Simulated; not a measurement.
**Zirconium, hcp under LDA: ground state and equation of state**

What does LDA give for zirconium in the hcp structure? We relax it, solve it on a dense k-mesh, switch on spin-orbit coupling, then scale the cell to 7 volumes from 88 to 112 % of the relaxed one and try a fit of the equation of state. The start is ferromagnetic. The k-meshes are 11×11×6 for the relaxation; 19×19×10 for the dense run; 11×11×6 for spin-orbit coupling; 19×19×10 for the volumes. It starts from a deposited cell (COD).

Method: DFT LDA (PW92), plane waves (420 eV) with PAW, scalar-relativistic; PBE-made PAW files.

## Step 1: The system as given

It takes space group P6_3/mmc (No. 194, hexagonal). The conventional cell has a = 3.232 Å, b = 3.232 Å, c = 5.147 Å, α = 90.00°, β = 90.00°, γ = 120.00°. Around Zr (site symmetry -6m2) lie 12 Zr at 3.18 to 3.23 Å.

As a file:

```cif
data_structure
_symmetry_space_group_name_H-M 'P6_3/mmc'
_symmetry_Int_Tables_number 194
_cell_length_a 3.2320
_cell_length_b 3.2320
_cell_length_c 5.1470
_cell_angle_alpha 90.000
_cell_angle_beta 90.000
_cell_angle_gamma 120.000
_cell_volume 46.56
loop_
_atom_site_label
_atom_site_type_symbol
_atom_site_symmetry_multiplicity
_atom_site_Wyckoff_symbol
_atom_site_fract_x
_atom_site_fract_y
_atom_site_fract_z
_atom_site_occupancy
Zr1 Zr 2 c 0.33333 0.66667 0.25000 1
```

Starting moments (μB): +1 ×2.

## Step 2: Relaxing cell and atoms

input.yaml reads:

```yaml
crystal:
  lattice:
    - [3.2319982225, 0.0, 0.0]
    - [-1.6159991112, 2.7989925656, 0.0]
    - [0.0, 0.0, 5.147]
  atoms:
    - { symbol: Zr, position: [0.3333333333, 0.6666666667, 0.25], spin: 1.0 }
    - { symbol: Zr, position: [0.6666666667, 0.3333333333, 0.75], spin: 1.0 }
hamiltonian:
  xc: lda
  pseudopotentials:
    kind: paw
    paw:
      Zr: "pseudopotentials/Zr.paw"
basis:
  ecutwfc: 420
  fft_grid_basis: typed
kpoints:
  mp_grid: { grid: [11, 11, 6], shift: [0, 0, 0] }
magnetization:
  spin_polarized: true
scf:
  occupations: { method: fermi_dirac, width: 0.05 }
relax:
  max_steps: 60
  f_tol: 0.01
  cell: {}
```

Output:

```text
Warning: <dir> the record states the generating functional pbe (its physics header spells it `PBE`), which answers neither for hamiltonian.xc's functional nor for the lda family's — results may be inconsistent (PPs are generated against a specific XC)
Engine: dft, x86_64-unknown-linux-gnu
Pseudopotentials: kind: paw
Pseudopotential: Zr, paw, valence charge 12, recommended cutoff 420 eV (normal), <dir>
Functional definition: SPW92
  exchange = slater_x
  correlation = pw_c
Crystal: 2 atoms, lattice volume = 46.562 Å³
Basis set: ecut = 420 eV, 929 PW (Γ)
Bands: 17, of which v1, the nominal top of the filled ones, is band 12 counted from 1 (11 counted from 0)
Symmetry: 24 space group operations
Space group: P63/mmc (ITA 194), of the structure as read, at distance tolerance 3.6e-5 Å
Magnetic group: BNS 194.263 (UNI 1493), of the structure as read, at distance tolerance 3.6e-5 Å
k-points: 64 of 726
Non-local potential: Zr, projectors of the file, l = 0: 3, l = 1: 2, l = 2: 2, l = 3: 2
PAW form: soft (Blöchl's): semilocal exchange-correlation on the pseudo side does not see the compensation charge
PAW frozen core: Zr, regenerated for the run's functional, and the local potential with it (the file was generated under x = pbe(κ = 0.804, μ = 0.2195149727645171), c = pbe(β = 0.06672455060314922))
PAW one-centre angular grid: Zr, 590 points (default); XC on 64 Gauss nodes
Initial density: superposition of atomic densities (chi_scale 0.1, normalization cell)
Starting moments: Σ|m| = 2 μB on 2 of 2 sites
Initial wavefunctions: pseudopotential atomic-orbital guess
Functional: x = slater, c = lda
iter 1 solved again at ethr=1.98e-3 eV; its pass at ethr=3.10e-3 eV (dr2=4.76e-1 eV) is discarded
SCF iter   1: F=—  HF=-8154.590502 eV  |F-HF|=—  |Δ(HF+E_count)|=         —  Δρ=2.87e-2 (↑2.87e-2 ↓1.44e-2)  dr2=4.74e-1  dr2_m=1.37e-1  M=0.810 μB ∫|m|=0.810 μB  β_m=0.30  ethr=1.98e-3  ⟨swp⟩=1.0  Hψ=12361  notcnv=0
Mixer restart at iter 1: flushing history
preconditioner: auto → Kerker (q_TF=auto, 2.443 Å⁻¹)  [metal: Δε(μ)=0.012 eV  Ē_g=3.898 eV  σ=0.050 eV  W_gap=0.06  n_scr=10 (ndim 8)  ℏωp=15.4 eV  f_vac=0.000  D(μ)=3.07/eV (n_scr^D=34)]
spin=Collinear: Kerker preconditioning applied to the charge; magnetization (m = ρ↑ − ρ↓) channel mixes plain (no charge-response kernel on spin).
SCF iter   2: F=—  HF=-8154.647251 eV  |F-HF|=—  |Δ(HF+E_count)|=   5.67e-2  Δρ=2.24e-2 (↑2.24e-2 ↓1.22e-2)  dr2=2.78e-1  dr2_m=8.92e-2  M=0.635 μB ∫|m|=0.635 μB  β_m=0.61  ethr=1.98e-3  ⟨swp⟩=2.0  Hψ=2696  notcnv=0
SCF iter   3: F=—  HF=-8154.874203 eV  |F-HF|=—  |Δ(HF+E_count)|=         —  Δρ=2.88e-3 (↑2.88e-3 ↓2.87e-3)  dr2=2.11e-3  dr2_m=2.81e-3  M=0.050 μB ∫|m|=0.050 μB  β_m=0.65  ethr=1.16e-3  ⟨swp⟩=2.5  Hψ=4051  notcnv=0
Mixer restart at iter 3: flushing history
SCF iter   4: F=—  HF=-8154.875026 eV  |F-HF|=—  |Δ(HF+E_count)|=   8.23e-4  Δρ=1.32e-3 (↑1.30e-3 ↓1.32e-3)  dr2=4.56e-4  dr2_m=6.03e-4  M=0.025 μB ∫|m|=0.025 μB  β_m=0.82  ethr=8.79e-6  ⟨swp⟩=1.8  Hψ=3020  notcnv=0
SCF iter   5: F=—  HF=-8154.875421 eV  |F-HF|=—  |Δ(HF+E_count)|=   3.96e-4  Δρ=1.35e-4 (↑9.09e-5 ↓1.35e-4)  dr2=1.21e-5  dr2_m=3.01e-6  M=0.002 μB ∫|m|=0.002 μB  β_m=0.91  ethr=1.90e-6  ⟨swp⟩=2.0  Hψ=3077  notcnv=0
SCF iter   6: F=—  HF=-8154.875424 eV  |F-HF|=—  |Δ(HF+E_count)|=   2.87e-6  Δρ=1.85e-5 (↑1.13e-5 ↓1.85e-5)  dr2=3.17e-7  dr2_m=3.38e-8  M=-0.000 μB ∫|m|=0.000 μB  β_m=0.96  ethr=5.06e-8  ⟨swp⟩=1.6  Hψ=2912  notcnv=0
SCF iter   7: F=—  HF=-8154.875424 eV  |F-HF|=—  |Δ(HF+E_count)|=   4.10e-8  Δρ=2.53e-6 (↑2.53e-6 ↓1.96e-6)  dr2=4.57e-9  dr2_m=1.31e-9  M=-0.000 μB ∫|m|=0.000 μB  β_m=0.98  ethr=1.32e-9  ⟨swp⟩=1.5  Hψ=2565  notcnv=0
SCF iter   8: F=—  HF=-8154.875424 eV  |F-HF|=—  |Δ(HF+E_count)|=  9.64e-10  Δρ=4.95e-7 (↑4.95e-7 ↓3.54e-7)  dr2=1.92e-10  dr2_m=4.20e-11  M=-0.000 μB ∫|m|=0.000 μB  β_m=0.99  ethr=1.91e-11  ⟨swp⟩=2.4  Hψ=3637  notcnv=0
SCF iter   9: F=-8154.875424 eV  HF=-8154.875424 eV  |F-HF|=0.00e0  |Δ(HF+E_count)|=  4.00e-11  Δρ=7.43e-8 (↑7.43e-8 ↓4.88e-8)  dr2=3.69e-12  dr2_m=5.51e-13  M=0.000 μB ∫|m|=0.000 μB  ethr=1.00e-12  ⟨swp⟩=1.0  Hψ=5388  notcnv=0
WARN: the starting moments were not kept: the SCF closed with an absolute magnetisation of 5.6e-7 μB, where they sum to 2 μB in size (2 sites). That is at most 0.1 of that sum. Measured as dr2_m measures the in/out step, that magnetisation stands 2.6e-14 eV from none, at or under the dr2_threshold of 1.0e-7 eV: it is no larger than a step whose dr2_m would equal this threshold. The system may hold no moment; this SCF shows only that its start led to no more than that. To try another start: raise the starting moments (crystal.atoms[].spin, magnetization.per_species, magnetization.initial_magnetization, or on a non-collinear deck that types none of these the spinor_matrix: blocks that start its atoms; where the total moment is fixed, keep their sum and leave initial_magnetization as it is; typed ones take the place of any that the run laid by itself, positive ones on a crystal's lanthanoids without a Hubbard term where scf.initial_density.shell_occupations: [] is typed) or, if the notice of its spin-set hold's release reads "site moments contracting" or "site moments show no strong build", lengthen the hold (scf.mixing.spin_hold: { on: { confirm: 4 } }). Each may lead to a state that holds a moment. A second SCF, from the converged charge density, with the starting moments and any scf.initial_density.shell_occupations laid on it anew, would have followed, and was not run: the deck does not ask for one (magnetization.retry_lost_moments is false, the default). To let it run, set magnetization.retry_lost_moments: true and run the deck again, where that key's refused combinations let it; where memory then withholds it, that run's warning says so.
SCF 1 converged in 9 iterations: F = -8154.875424 eV  dr2 = 3.69e-12
relax step   1: F+E_penalty+E_count = -8154.87542410 eV  Δ(F+E_penalty+E_count) = +0.000e0 eV  max|allowed force component| = 4.973e-17 eV/Å  Δτ_max = 0.0000 Å  P = -6.159 GPa  Ω = 46.562 Å³  (9 SCF iters, dr2 threshold 1.00e-7 eV, accepted)
Crystal: 2 atoms, lattice volume = 40.346 Å³
Basis set: ecut = 420 eV, 785 PW (Γ)
Initial density: handed on by an earlier stage of this run
Starting moments: Σ|m| = 2 μB on 2 of 2 sites; this step starts from the density that it was given
Initial wavefunctions: those handed on with the density
iter 1 solved again at ethr=6.74e-6 eV; its pass at ethr=3.10e-3 eV (dr2=1.62e-3 eV) is discarded
SCF iter   1: F=—  HF=-8154.772123 eV  |F-HF|=—  |Δ(HF+E_count)|=         —  Δρ=4.05e-3 (↑4.05e-3 ↓3.64e-3)  dr2=1.67e-3  dr2_m=5.00e-3  M=0.068 μB ∫|m|=0.068 μB  β_m=0.30  ethr=6.74e-6  ⟨swp⟩=2.3  Hψ=15360  notcnv=0
preconditioner: auto → none  [metal: Δε(μ)=0.017 eV  Ē_g=4.173 eV  σ=0.050 eV  W_gap=0.08  n_scr=8 (ndim 8)  ℏωp=16.5 eV  f_vac=0.000  D(μ)=1.72/eV (n_scr^D=22)]
SCF iter   2: F=—  HF=-8154.807166 eV  |F-HF|=—  |Δ(HF+E_count)|=   3.50e-2  Δρ=2.88e-3 (↑2.88e-3 ↓2.82e-3)  dr2=3.48e-4  dr2_m=2.86e-3  M=0.053 μB ∫|m|=0.053 μB  β_m=0.62  ethr=6.74e-6  ⟨swp⟩=2.2  Hψ=3188  notcnv=0
SCF iter   3: F=—  HF=-8154.849235 eV  |F-HF|=—  |Δ(HF+E_count)|=   4.21e-2  Δρ=7.05e-4 (↑6.08e-4 ↓7.05e-4)  dr2=3.27e-5  dr2_m=1.44e-4  M=0.010 μB ∫|m|=0.010 μB  β_m=0.70  ethr=1.45e-6  ⟨swp⟩=2.1  Hψ=3365  notcnv=0
SCF iter   4: F=—  HF=-8154.849911 eV  |F-HF|=—  |Δ(HF+E_count)|=   6.76e-4  Δρ=8.32e-5 (↑8.32e-5 ↓7.88e-5)  dr2=1.05e-6  dr2_m=1.93e-6  M=0.000 μB ∫|m|=0.001 μB  β_m=0.78  ethr=1.36e-7  ⟨swp⟩=1.7  Hψ=3170  notcnv=0
SCF iter   5: F=—  HF=-8154.849942 eV  |F-HF|=—  |Δ(HF+E_count)|=   3.06e-5  Δρ=1.59e-5 (↑1.15e-5 ↓1.59e-5)  dr2=4.26e-8  dr2_m=6.03e-8  M=0.000 μB ∫|m|=0.000 μB  β_m=0.87  ethr=4.39e-9  ⟨swp⟩=2.1  Hψ=3242  notcnv=0
iter 6 did not close the SCF: its close was put off for a magnetic moment that had not settled (scf_convergence_deferred on its scf_iter line)
SCF iter   6: F=-8154.849943 eV  HF=-8154.849943 eV  |F-HF|=2.21e-9  |Δ(HF+E_count)|=   9.37e-7  Δρ=3.04e-6 (↑3.04e-6 ↓2.67e-6)  dr2=2.57e-9  dr2_m=2.32e-9  M=0.000 μB ∫|m|=0.000 μB  β_m=0.87  ethr=1.78e-10  ⟨swp⟩=1.9  Hψ=6527  notcnv=0
iter 7 did not close the SCF: its close was put off for a magnetic moment that had not settled (scf_convergence_deferred on its scf_iter line)
SCF iter   7: F=-8154.849943 eV  HF=-8154.849943 eV  |F-HF|=6.00e-11  |Δ(HF+E_count)|=   4.09e-9  Δρ=4.91e-7 (↑3.31e-7 ↓4.91e-7)  dr2=3.22e-11  dr2_m=5.61e-11  M=0.000 μB ∫|m|=0.000 μB  β_m=0.87  ethr=1.07e-11  ⟨swp⟩=1.0  Hψ=6433  notcnv=0
SCF iter   8: F=-8154.849943 eV  HF=-8154.849943 eV  |F-HF|=1.82e-12  |Δ(HF+E_count)|=  9.55e-11  Δρ=8.12e-8 (↑8.12e-8 ↓4.99e-8)  dr2=2.44e-12  dr2_m=1.12e-12  M=0.000 μB ∫|m|=0.000 μB  ethr=1.00e-12  ⟨swp⟩=1.0  Hψ=5148  notcnv=0
the starting moments were not kept: the SCF closed with an absolute magnetisation of 9.2e-7 μB, where they sum to 2 μB in size (2 sites). That is at most 0.1 of that sum. Measured as dr2_m measures the in/out step, that magnetisation stands 6.9e-14 eV from none, at or under the dr2_threshold of 2.0e-7 eV: it is no larger than a step whose dr2_m would equal this threshold.
SCF 2 converged in 8 iterations: F = -8154.849943 eV  dr2 = 2.44e-12
relax step   2: F+E_penalty+E_count = -8154.84994292 eV  Δ(F+E_penalty+E_count) = +2.548e-2 eV  max|allowed force component| = 1.237e-16 eV/Å  Δτ_max = 0.0000 Å  P = +8.997 GPa  Ω = 40.346 Å³  energy of the carried Pulay correction = +6.671e-4 eV  (8 SCF iters, dr2 threshold 2.00e-7 eV, rejected (line search))
Crystal: 2 atoms, lattice volume = 43.780 Å³
Basis set: ecut = 420 eV, 845 PW (Γ)
iter 1 solved again at ethr=2.90e-6 eV; its pass at ethr=3.10e-3 eV (dr2=6.95e-4 eV) is discarded
SCF iter   1: F=—  HF=-8154.907344 eV  |F-HF|=—  |Δ(HF+E_count)|=         —  Δρ=2.29e-3 (↑2.29e-3 ↓2.04e-3)  dr2=8.27e-4  dr2_m=1.68e-3  M=-0.051 μB ∫|m|=0.051 μB  β_m=0.30  ethr=2.90e-6  ⟨swp⟩=2.1  Hψ=15196  notcnv=0
preconditioner: auto → none  [metal: Δε(μ)=0.023 eV  Ē_g=3.776 eV  σ=0.050 eV  W_gap=0.11  n_scr=8 (ndim 8)  ℏωp=15.9 eV  f_vac=0.000  D(μ)=1.93/eV (n_scr^D=22)]
SCF iter   2: F=—  HF=-8154.919902 eV  |F-HF|=—  |Δ(HF+E_count)|=   1.26e-2  Δρ=1.64e-3 (↑1.64e-3 ↓1.62e-3)  dr2=1.61e-4  dr2_m=1.01e-3  M=-0.038 μB ∫|m|=0.038 μB  β_m=0.60  ethr=2.90e-6  ⟨swp⟩=2.4  Hψ=3208  notcnv=0
SCF iter   3: F=—  HF=-8154.935376 eV  |F-HF|=—  |Δ(HF+E_count)|=   1.55e-2  Δρ=5.00e-4 (↑4.26e-4 ↓5.00e-4)  dr2=1.52e-5  dr2_m=7.99e-5  M=-0.009 μB ∫|m|=0.009 μB  β_m=0.72  ethr=6.72e-7  ⟨swp⟩=2.0  Hψ=3196  notcnv=0
SCF iter   4: F=—  HF=-8154.935835 eV  |F-HF|=—  |Δ(HF+E_count)|=   4.59e-4  Δρ=4.50e-5 (↑4.50e-5 ↓4.27e-5)  dr2=3.56e-7  dr2_m=6.20e-7  M=-0.000 μB ∫|m|=0.000 μB  β_m=0.76  ethr=6.32e-8  ⟨swp⟩=2.4  Hψ=3684  notcnv=0
SCF iter   5: F=—  HF=-8154.935852 eV  |F-HF|=—  |Δ(HF+E_count)|=   1.71e-5  Δρ=1.30e-5 (↑1.05e-5 ↓1.30e-5)  dr2=2.25e-8  dr2_m=4.87e-8  M=-0.000 μB ∫|m|=0.000 μB  β_m=0.83  ethr=1.48e-9  ⟨swp⟩=2.1  Hψ=3653  notcnv=0
SCF iter   6: F=—  HF=-8154.935853 eV  |F-HF|=—  |Δ(HF+E_count)|=   6.62e-7  Δρ=3.43e-6 (↑2.56e-6 ↓3.43e-6)  dr2=3.07e-9  dr2_m=2.93e-9  M=-0.000 μB ∫|m|=0.000 μB  β_m=0.87  ethr=9.37e-11  ⟨swp⟩=2.4  Hψ=3787  notcnv=0
SCF iter   7: F=—  HF=-8154.935853 eV  |F-HF|=—  |Δ(HF+E_count)|=   1.54e-8  Δρ=5.65e-7 (↑4.49e-7 ↓5.65e-7)  dr2=6.58e-11  dr2_m=9.20e-11  M=-0.000 μB ∫|m|=0.000 μB  β_m=0.86  ethr=1.28e-11  ⟨swp⟩=2.5  Hψ=3742  notcnv=0
SCF iter   8: F=—  HF=-8154.935853 eV  |F-HF|=—  |Δ(HF+E_count)|=  2.83e-10  Δρ=1.13e-7 (↑1.13e-7 ↓1.00e-7)  dr2=1.42e-12  dr2_m=4.21e-12  M=-0.000 μB ∫|m|=0.000 μB  β_m=0.93  ethr=1.00e-12  ⟨swp⟩=2.1  Hψ=2717  notcnv=0
SCF iter   9: F=-8154.935853 eV  HF=-8154.935853 eV  |F-HF|=9.09e-13  |Δ(HF+E_count)|=  9.09e-12  Δρ=1.03e-8 (↑1.03e-8 ↓9.03e-9)  dr2=3.68e-14  dr2_m=2.83e-14  M=0.000 μB ∫|m|=0.000 μB  ethr=1.00e-12  ⟨swp⟩=3.4  Hψ=7983  notcnv=0
the starting moments were not kept: the SCF closed with an absolute magnetisation of 1.6e-7 μB, where they sum to 2 μB in size (2 sites). That is at most 0.1 of that sum. Measured as dr2_m measures the in/out step, that magnetisation stands 2.5e-15 eV from none, at or under the dr2_threshold of 2.0e-11 eV: it is no larger than a step whose dr2_m would equal this threshold.
SCF 3 converged in 9 iterations: F = -8154.935853 eV  dr2 = 3.68e-14
relax step   3: F+E_penalty+E_count = -8154.93585301 eV  Δ(F+E_penalty+E_count) = -6.043e-2 eV  max|allowed force component| = 1.850e-17 eV/Å  Δτ_max = 0.0000 Å  P = -0.492 GPa  Ω = 43.780 Å³  energy of the carried Pulay correction = +2.862e-4 eV  (9 SCF iters, accepted)
[... 12 lines left out ...]
relax step   4: F+E_penalty+E_count = -8154.93625550 eV  Δ(F+E_penalty+E_count) = -4.025e-4 eV  max|allowed force component| = 1.850e-17 eV/Å  Δτ_max = 0.0000 Å  P = +0.038 GPa  Ω = 43.547 Å³  energy of the carried Pulay correction = +3.109e-4 eV  (6 SCF iters, dr2 threshold 2.00e-7 eV, accepted)
[... 12 lines left out ...]
relax step   5: F+E_penalty+E_count = -8154.93626518 eV  Δ(F+E_penalty+E_count) = -9.678e-6 eV  max|allowed force component| = 4.163e-17 eV/Å  Δτ_max = 0.0000 Å  P = +0.012 GPa  Ω = 43.555 Å³  energy of the carried Pulay correction = +3.099e-4 eV  (5 SCF iters, dr2 threshold 3.19e-8 eV, accepted)
Initial wavefunctions: pseudopotential atomic-orbital guess (no wavefunctions were taken with the density)
iter 1 solved again at ethr=6.78e-8 eV; its pass at ethr=3.10e-3 eV (dr2=1.63e-5 eV) is discarded
SCF iter   1: F=—  HF=-8154.936013 eV  |F-HF|=—  |Δ(HF+E_count)|=         —  Δρ=2.08e-5 (↑2.08e-5 ↓2.08e-5)  dr2=8.09e-8  dr2_m=7.18e-13  M=-0.000 μB ∫|m|=0.000 μB  β_m=0.65  ethr=6.78e-8  ⟨swp⟩=3.6  Hψ=15809  notcnv=0
preconditioner: auto → none  [metal: Δε(μ)=0.010 eV  Ē_g=3.838 eV  σ=0.050 eV  W_gap=0.05  n_scr=2 (ndim 8)  ℏωp=15.9 eV  f_vac=0.000  D(μ)=1.88/eV (n_scr^D=22)]
SCF iter   2: F=—  HF=-8154.936013 eV  |F-HF|=—  |Δ(HF+E_count)|=   3.04e-7  Δρ=7.32e-6 (↑7.32e-6 ↓7.32e-6)  dr2=9.44e-9  dr2_m=1.71e-13  M=-0.000 μB ∫|m|=0.000 μB  β_m=0.64  ethr=3.37e-10  ⟨swp⟩=1.5  Hψ=2404  notcnv=0
SCF iter   3: F=—  HF=-8154.936013 eV  |F-HF|=—  |Δ(HF+E_count)|=   1.50e-8  Δρ=2.94e-7 (↑2.94e-7 ↓2.94e-7)  dr2=4.27e-11  dr2_m=8.52e-15  M=-0.000 μB ∫|m|=0.000 μB  β_m=0.64  ethr=3.93e-11  ⟨swp⟩=1.0  Hψ=2194  notcnv=0
SCF iter   4: F=—  HF=-8154.936013 eV  |F-HF|=—  |Δ(HF+E_count)|=  6.91e-11  Δρ=8.08e-8 (↑8.08e-8 ↓8.08e-8)  dr2=3.12e-12  dr2_m=1.86e-15  M=-0.000 μB ∫|m|=0.000 μB  β_m=0.72  ethr=1.00e-12  ⟨swp⟩=2.1  Hψ=2833  notcnv=0
SCF iter   5: F=-8154.936013 eV  HF=-8154.936013 eV  |F-HF|=2.73e-12  |Δ(HF+E_count)|=  9.09e-12  Δρ=1.71e-8 (↑1.71e-8 ↓1.70e-8)  dr2=1.99e-13  dr2_m=1.80e-16  M=-0.000 μB ∫|m|=0.000 μB  ethr=1.00e-12  ⟨swp⟩=3.2  Hψ=7939  notcnv=0
the starting moments were not kept: the SCF closed with an absolute magnetisation of 1.6e-8 μB, where they sum to 2 μB in size (2 sites). That is at most 0.1 of that sum. Measured as dr2_m measures the in/out step, that magnetisation stands 2.5e-17 eV from none, at or under the dr2_threshold of 2.0e-11 eV: it is no larger than a step whose dr2_m would equal this threshold.
SCF 6 converged in 5 iterations: F = -8154.936013 eV  dr2 = 1.99e-13
relax step   6: F+E_penalty+E_count = -8154.93601345 eV  Δ(F+E_penalty+E_count) = +2.517e-4 eV  max|allowed force component| = 9.252e-18 eV/Å  Δτ_max = 0.0000 Å  P = +0.005 GPa  Ω = 43.555 Å³  stress off target by 4.29e-2 GPa  SCF on the basis re-selected at this cell (its energy is not comparable with the rows above)  (5 SCF iters)
basis re-selected at this cell: Δ(F+E_penalty+E_count) = +2.517e-4 eV, ΔP = -0.006 GPa vs the last step (what re-selecting the basis moved, of the pressure what is left beyond the Pulay correction that the steps carried, after the strain that the cell walked since its last selection, with what the two solves' SCF thresholds leave and, on support functions, any second-order correction that the steps lacked; it is no measure of the basis error at this ecutwfc). This SCF's stress stands 4.29e-2 GPa from its target on what of the cell is left free (relax.cell.stress_tol is 5.00e-2 GPa) and its largest allowed force component is 9.25e-18 eV/Å (relax.f_tol is 1.00e-2 eV/Å): within both
SCF converged after 5 iterations
Magnetization: -0.0000 μB (12.0000 up, 12.0000 down)
Absolute magnetization: 0.0000 μB (∫|ρ↑−ρ↓|, with the PAW one-centre terms)
Spin contamination: 0.0000 ħ² per cell (⟨S²⟩ above its minimum at these occupations)
Per-site moments (μB) at R_I (Å): [(-4.975544702962629e-9, 1.2869437068293794), (-4.975544581867151e-9, 1.2869437068293794)]
Free energy (F): -8154.936013 eV
Harris-Foulkes:  -8154.936013 eV  (|F-HF|=2.73e-12)
Internal energy: -8154.919981 eV  (E = F + TS)
E sigma→0 (E₀):  -8154.927997 eV
Entropy (-TS):   -0.016032 eV (-8.016 meV/atom)
Fermi energy:    14.847366 eV
--- Per-component energies (eV) ---
  E_band       = -170.460216
  E_kinetic    = 669.615576
  E_local      = -1200.752812  (includes V_loc(G=0)·N_el)
  E_nonlocal   = 170.266148
  E_hartree    = 370.306950
  E_xc         = -321.627340
  E_vxc        = -382.117941  (∫ρ·V_xc dr)
  E_paw        = -5699.000356  (= ΣΔE_a)
  E_vpaw       = -168.085128  (= ΣTr[D̂ρ^β])
  E_aug_tail   = 0.000047  (compensation charges beyond the density's cutoff)
  E_ewald      = -2144.468996
  E_core_change = 0.740802  (= ΣΔE_core)
  E_smearing   = -0.016032  (= −TS)
  E_closure    = 0.000000  (closes the sum)
  Σ components = -8154.936013   (vs F -8154.936013, Δ=0.00e0)
--- Forces (eV/Å), atoms counted from 1 ---
  atom   1  Zr    -0.00000000    -0.00000000     0.00000000
  atom   2  Zr     0.00000000     0.00000000    -0.00000000
  max |Σ_I F_I| component: 9.25e-18 eV/Å
--- Stress (GPa, compression-positive) ---
       -0.013460       0.000000       0.000000
        0.000000      -0.013460       0.000000
        0.000000       0.000000       0.042907
  P = ⅓ Tr σ = 0.0053 GPa (0.053 kbar)
--- Relaxed structure (5 steps of the walk, 4 accepted, 1 SCFs on fresh bases) ---
  F+E_penalty+E_count = -8154.93601345 eV   max|allowed force component| = 9.252e-18 eV/Å   (the final SCF, on the basis selected at the relaxed cell)
  cell:  # Å, volume = 43.5548 Å³
    - [3.149425330959083, -2.812994670928794e-11, -1.4418541906552628e-33]
    - [-1.57471266545518, 2.7274823439468445, 6.210325067035662e-34]
    - [-2.296171906202917e-33, 9.184687624811668e-35, 5.07040635506992]
  atoms:
    - { symbol: Zr, position: [0.3333333333333333, 0.6666666666666666, 0.25] }
    - { symbol: Zr, position: [0.6666666666666667, 0.3333333333333333, 0.7500000000000001] }
```

Run time: 29 s. Hardware: 2 threads of an x86-64 CPU, shared host; peak memory 0.52 GiB.

The walk, from the log:

| step | energy change (meV/atom) | largest force (eV/Å) | pressure (GPa) | volume (Å³/atom) | accepted |
| --- | --- | --- | --- | --- | --- |
| 1 | 0.00 | 0.0000 | -6.16 | 23.281 | yes |
| 2 | 12.74 | 0.0000 | 9.00 | 20.173 | no |
| 3 | -30.21 | 0.0000 | -0.49 | 21.890 | yes |
| 4 | -30.42 | 0.0000 | 0.04 | 21.773 | yes |
| 5 | -30.42 | 0.0000 | 0.01 | 21.777 | yes |
| 6 | -30.29 | 0.0000 | 0.01 | 21.777 | yes |

Steps that repeat a cell are solved on a basis chosen anew, so their changes of energy are no gain of the relaxation.

The cell of the run, before and after:

|  | before | after | change |
| --- | --- | --- | --- |
| a (Å) | 3.232 | 3.149 | -2.6 % |
| b (Å) | 3.232 | 3.149 | -2.6 % |
| c (Å) | 5.147 | 5.070 | -1.5 % |
| volume (Å³/atom) | 23.281 | 21.777 | -6.5 % |
| shortest distance (Å) | 3.179 | 3.120 | -1.9 % |
| space group (spins left aside) | P6_3/mmc | P6_3/mmc | same |

[end of part 1 of 2]
